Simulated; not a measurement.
# C2H3N: interaction energy of a dimer with the counterpoise correction in Python

How strongly do two molecules of C2H3N bind, and how much of that is basis error? A script is to give the interaction energy of a dimer with the counterpoise correction; the system is C2H3N. SMILES: C1=CN1.

Computed with an electronic-structure code through its Python package. Level of theory: Hartree-Fock/def2-SVP.

### Step 1. Starting point

Bond lengths: C1–C2 1.286 Å, C1–N3 1.309 Å, C2–N3 1.356 Å, C1–H4 1.020 Å, C2–H5 1.090 Å, N3–H6 1.028 Å. Angles: C1–C2–N3 59.3°, C1–C2–H5 121.2°, N3–C2–H5 127.4°, C2–C1–N3 63.0°, C2–C1–H4 125.1°, N3–C1–H4 127.4°, C1–N3–C2 57.7°, C1–N3–H6 113.5°, C2–N3–H6 112.9°.

No structure file is read: the coordinates are typed or built in the script.

### Step 2. The code

The input, c2h3n_dimer.py:

```python
'''Interaction energy of two C2H3N molecules, with the counterpoise correction.'''

import dft as az

FIRST = [
    ('C', (-0.7259, 0.1714, -0.3287)),
    ('C', (0.5209, 0.1866, -0.6415)),
    ('N', (0.0843, 0.7923, 0.4902)),
    ('H', (-1.2727, -0.6686, -0.141)),
    ('H', (1.0945, -0.7369, -0.7187)),
    ('H', (0.2989, 0.2554, 1.3396)),
]
SECOND = [
    ('C', (0.4358, -3.9751, -0.8372)),
    ('C', (0.1802, -2.9971, -0.0429)),
    ('N', (-0.1528, -4.2674, 0.2945)),
    ('H', (1.3681, -4.2548, -1.1411)),
    ('H', (0.9802, -2.3886, 0.3784)),
    ('H', (0.4813, -4.6751, 0.9927)),
]

def energy(atoms, ghosts=()):
    molecule = az.Crystal.molecule()
    for symbol, xyz in atoms:
        molecule = molecule.atom(symbol, xyz)
    calc = (
        molecule.calculation()
        .basis(gaussian='def2-SVP')
        .functional('hf')
    )
    deck = calc.input()
    if ghosts:
        deck = deck.set(az.key.basis.gaussian.ghost_atoms, [{'symbol': s, 'position_ang': list(xyz)} for s, xyz in ghosts])
    return az.Session.from_dict(deck).plan().execute().report['free_energy_ev']


def main() -> None:
    # ghost atoms carry the functions of the partner
    both = energy(FIRST + SECOND)
    alone = energy(FIRST) + energy(SECOND)
    ghosted = energy(FIRST, SECOND) + energy(SECOND, FIRST)
    print(f'dimer {both:.6f} eV')
    print(f'interaction, uncorrected   {(both - alone):8.3f} eV')
    print(f'interaction, counterpoise  {(both - ghosted):8.3f} eV')
    print(f'basis-set superposition    {(alone - ghosted):8.3f} eV')


if __name__ == '__main__':
    main()
```

### Step 3. Launch

The run is started by

```sh
python c2h3n_dimer.py
```

Log:

```text
dimer -7161.717052 eV
interaction, uncorrected      0.117 eV
interaction, counterpoise     0.156 eV
basis-set superposition       0.039 eV
```

Wall time 1.8 s (1 thread of Intel Xeon Platinum 8559C (Emerald Rapids), shared host); peak memory 0.25 GiB.

### Step 4. The runs side by side

One row for each of the 5 runs:

| run | system | ghost atoms | energy (eV) | SCF cycles | CPU time (s) |
| --- | --- | --- | --- | --- | --- |
| 1 | C4H6N2 | not set | -7161.7171 | 13 | 0.56 |
| 2 | C2H3N | not set | -3580.9169 | 12 | 0.1 |
| 3 | C2H3N | not set | -3580.9174 | 12 | 0.1 |
| 4 | C2H3N | a list of 6 | -3580.9394 | 12 | 0.33 |
| 5 | C2H3N | a list of 6 | -3580.9335 | 14 | 0.32 |

Totals carry meaning only in balanced differences at one level of theory.

### Step 5. What came out

```
                        quantity     value
 interaction energy, uncorrected  0.117 eV
interaction energy, counterpoise  0.156 eV
                   runs compared         5
```

**Reading.** The pair is unbound at this geometry and level. Uncorrected it is 0.117 eV, with the counterpoise correction 0.156 eV; the difference, 0.04 eV, is the superposition error. The pose is repulsive. Caveats:
- The dimer is a generated trial pose of unrelaxed monomers, not a minimum, so the figure is no binding energy, and the basis set is small.
- This level lacks the dispersion part of the attraction (electrostatics and induction are there), which can decide the sign where the interaction is weak.
